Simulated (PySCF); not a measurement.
1,2,4-triazine, C₃H₃N₃, SMILES c1cnncn1, point group Cs.

Force field and properties: PBE0/pcSseg-1 (PySCF, grid level 2). Vibrational terms come from second-order perturbation theory with semi-diagonal cubic constants, by steps of ±0.6 along the normal coordinates of each isotopologue. The parent has the commonest isotopes.

Equilibrium geometry in the parent's principal axes a, b, c (Å):

| atom | a | b | c |
| --- | --- | --- | --- |
| C1 | -0.96 | -0.94 | 0.00 |
| C2 | 0.39 | -1.26 | 0.00 |
| N3 | 1.33 | -0.31 | 0.00 |
| N4 | 0.94 | 0.95 | 0.00 |
| C5 | -0.36 | 1.21 | 0.00 |
| N6 | -1.35 | 0.33 | 0.00 |
| H7 | -1.74 | -1.71 | 0.00 |
| H8 | 0.75 | -2.28 | 0.00 |
| H9 | -0.63 | 2.27 | 0.00 |

Ground-state constants (MHz). Parent: 6592.7, 6180.4, 3189.1. A species with one ¹⁵N: 6529.7, 6103.4, 3153.8.

Q: Which position carries the label?

A: Moments I = 505379/B are 76.6575, 81.7712, 158.4704 and 77.3967, 82.8030, 160.2419 u Å². With M = 81.0327 u and Δm = 0.9970 u, μ = MΔm/(M + Δm) = 0.9849 u. Kraitchman's equations give |a|, |b|, |c| = 0.947, 0.950, 0.015i Å. That is N4, whose equilibrium values are 0.942, 0.951, 0.000 Å. An imaginary value marks an atom near a principal plane, where vibrational terms outweigh the coordinate.

The PySCF run behind this (9 atoms in its input) took 16 min of wall time on one thread of AMD EPYC 7R13, with a peak memory of 0.6 GiB. The host was shared with other jobs, which can slow a run.
